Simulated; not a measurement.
For CaCO3 (R-3c, No. 167), rVV10 (PAW) gives:

lattice parameter a: 5.041 Å
c axis length: 16.899 Å

Problem. What does r²SCAN-D4 (PAW) give for the same quantities?

Solution. 
- lattice constant a: 4.994 Å (decreases by 0.9 %)
- lattice parameter c: 16.883 Å (drops by 0.1 %)

Changes are worked out from the printed values.

Unless a cell is named, each level is at its own relaxed cell (rVV10 12.40, r²SCAN-D4 12.16 Å³/atom).

Caveats: a distance lies near a switch of the dispersion term, which can move the cell (r²SCAN-D4). The program's density-functional and Hartree–Fock values are scalar-relativistic unless marked +SOC, with PAW data made under PBE.
